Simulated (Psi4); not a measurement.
# B3LYP/aug-cc-pVDZ (sweep point 8) run of BSiH5 (boranylsilane)

Aim: the vertical ionisation energy of BSiH5 (boranylsilane) at B3LYP/aug-cc-pVDZ (sweep point 8), from 2 runs. 

Program for the calculation: Psi4 1.11.

4 further runs of the same task are left out: 4 set aside as unsound or not needed.

## (1) The molecule

BSiH5: 7 atoms, total charge 0, spin state singlet. SMILES: `B[SiH3]`. The coordinates come from a PBE0-D4/def2-TZVP relaxation.

Bond lengths: B1–Si2 2.010 Å, B1–H3 1.196 Å, B1–H4 1.195 Å, Si2–H5 1.492 Å, Si2–H6 1.492 Å, Si2–H7 1.487 Å. Angles: B1–Si2–H5 108.8°, B1–Si2–H6 108.8°, B1–Si2–H7 115.1°, Si2–B1–H3 118.9°, Si2–B1–H4 123.6°, H5–Si2–H6 107.3°, H5–Si2–H7 108.3°, H6–Si2–H7 108.3°, H3–B1–H4 117.5°.

## (2) The energy at B3LYP/aug-cc-pVDZ (sweep point 8)

Input file job.dat:

```
memory 1600 mb

molecule {
  B     -0.043200    -1.189000     0.204300
  Si     0.089100     0.785300    -0.148500
  H     -1.126000    -1.690600     0.290100
  H      0.906400    -1.902500     0.335400
  H     -0.616000     1.093400    -1.427200
  H     -0.623600     1.516700     0.939600
  H      1.474500     1.318800    -0.239500
  units angstrom
  symmetry c1
}

set {
  puream               true
  scf_type             pk
  dft_radial_points    250
  dft_spherical_points 1202
}

result, w = energy("b3lyp/aug-cc-pVDZ", return_wfn=True)
print_variables()
```

Run with:

```bash
$ psi4 -i job.dat -o job.out -n 1
```

job.out, cut to the lines that bear on the results:

```text
[...]
  Running in c1 symmetry.
[...]
  Nuclear repulsion =   47.564448936710967
[...]
  Multiplicity = 1
[...]
  Nalpha       = 12
  Nbeta        = 12
[...]
    Number of basis functions: 95
[...]
   @RKS iter   1:  -317.22205852902988   -5.54611e-01   3.56041e-03 DIIS/ADIIS
[...]
   @RKS iter   7:  -317.32065159397081   -1.65468e-08   2.06672e-07 DIIS
[...]
    Orbital Energies [Eh]
    ---------------------
    Doubly Occupied:
       1A    -66.129787     2A     -6.782046     3A     -5.277746
       4A     -3.636412     5A     -3.636163     6A     -3.635218
       7A     -0.562634     8A     -0.484878     9A     -0.374132
      10A     -0.352010    11A     -0.335815    12A     -0.304138
[...]
  @RKS Final Energy:  -317.32065159397081
   => Energetics <=
    Nuclear Repulsion Energy =             47.5644489367109671
    One-Electron Energy =                -531.3047928209881547
    Two-Electron Energy =                 188.0387607627228022
    DFT Exchange-Correlation Energy =     -21.6190684724163411
    Empirical Dispersion Energy =           0.0000000000000000
    VV10 Nonlocal Energy =                  0.0000000000000000
    Total Energy =                       -317.3206515939707515
[...]
 Multipole Moments:
 ------------------------------------------------------------------------------------
     Multipole            Electronic (a.u.)      Nuclear  (a.u.)        Total (a.u.)
 ------------------------------------------------------------------------------------
 L = 1.  Multiply by 2.5417464519 to convert [e a0] to [Debye]
 Dipole X            :          0.1237042           -0.1158999            0.0078044
 Dipole Y            :         -0.8127026            0.6794414           -0.1332613
 Dipole Z            :          0.1459870           -0.1220477            0.0239393
 Magnitude           :                                                    0.1356192
[...]
```

It took 54 s on 1 thread of Intel Xeon Platinum 8559C (Emerald Rapids), shared host; peak memory 1.2 GiB.

## (3) The doublet cation

Input file job.in:

```
memory 1600 mb

molecule {
  1 2
  B     -0.043200    -1.189000     0.204300
  Si     0.089100     0.785300    -0.148500
  H     -1.126000    -1.690600     0.290100
  H      0.906400    -1.902500     0.335400
  H     -0.616000     1.093400    -1.427200
  H     -0.623600     1.516700     0.939600
  H      1.474500     1.318800    -0.239500
  symmetry c1
}

set {
  basis aug-cc-pVDZ
  reference uks
  puream true
  scf_type pk
  dft_radial_points 250
  dft_spherical_points 1202
  maxiter 150
}

energy_value = energy('b3lyp')
```

Run with:

```bash
$ psi4 -n 1 job.in job.out
```

job.out, cut to the lines that bear on the results:

```text
[...]
  Running in c1 symmetry.
[...]
  Nuclear repulsion =   47.564448936710967
[...]
  Multiplicity = 2
[...]
  Nalpha       = 12
  Nbeta        = 11
[...]
    Number of basis functions: 95
[...]
   @UKS iter   1:  -316.85913310414207   -1.91685e-01   2.48598e-03 ADIIS/DIIS
[...]
   @UKS iter  11:  -316.92246881340822   -2.79600e-08   8.00895e-07 DIIS
[...]
   @S^2 Observed:                7.525175426E-01
[...]
    Orbital Energies [Eh]
    ---------------------
    Alpha Occupied:
       1A    -66.411027     2A     -7.090711     3A     -5.557047
       4A     -3.921356     5A     -3.912916     6A     -3.912411
       7A     -0.847272     8A     -0.745758     9A     -0.636642
      10A     -0.604878    11A     -0.594598    12A     -0.577188
    Alpha Virtual:
      13A     -0.357184    14A     -0.192030    15A     -0.180077
      16A     -0.164512    17A     -0.163057    18A     -0.126126
      19A     -0.116648    20A     -0.107905    21A     -0.105986
      22A     -0.079283    23A     -0.077870    24A     -0.070347
      25A     -0.064671    26A     -0.061298    27A     -0.048596
[...]
  @UKS Final Energy:  -316.92246881340822
   => Energetics <=
    Nuclear Repulsion Energy =             47.5644489367109671
    One-Electron Energy =                -524.7966657882366235
    Two-Electron Energy =                 181.6757406307877716
    DFT Exchange-Correlation Energy =     -21.3659925926702989
    Empirical Dispersion Energy =           0.0000000000000000
    VV10 Nonlocal Energy =                  0.0000000000000000
    Total Energy =                       -316.9224688134081589
[...]
 Multipole Moments:
 ------------------------------------------------------------------------------------
     Multipole            Electronic (a.u.)      Nuclear  (a.u.)        Total (a.u.)
 ------------------------------------------------------------------------------------
 L = 1.  Multiply by 2.5417464519 to convert [e a0] to [Debye]
 Dipole X            :          0.0356986           -0.1158999           -0.0802013
 Dipole Y            :         -1.3508418            0.6794414           -0.6714004
 Dipole Z            :          0.2419439           -0.1220477            0.1198962
 Magnitude           :                                                    0.6867211
[...]
```

Wall time 1.9 min (1 thread of Intel Xeon Platinum 8559C (Emerald Rapids), shared host); peak memory 1.1 GiB.

## (4) What came out

At B3LYP/aug-cc-pVDZ (sweep point 8):

```
                                          quantity          value
                       singlet BSiH5: total energy  -317.32065 Eh
                      singlet BSiH5: dipole moment         0.34 D
                        singlet BSiH5: HOMO energy       -8.28 eV
                        singlet BSiH5: LUMO energy       -2.68 eV
                      singlet BSiH5: HOMO–LUMO gap        5.60 eV
                      doublet cation: total energy  -316.92247 Eh
doublet cation: HOMO energy (highest over α and β)      -15.47 eV
 doublet cation: LUMO energy (lowest over α and β)      -13.38 eV
                              doublet cation: ⟨S²⟩          0.753
vertical ionisation energy (to the doublet cation)      10.835 eV
```

**Reading.** Removing an electron at fixed nuclei costs 10.84 eV (1045 kJ/mol). −ε(HOMO) before ionisation, 8.28 eV, is 2.56 eV below this ionisation energy.
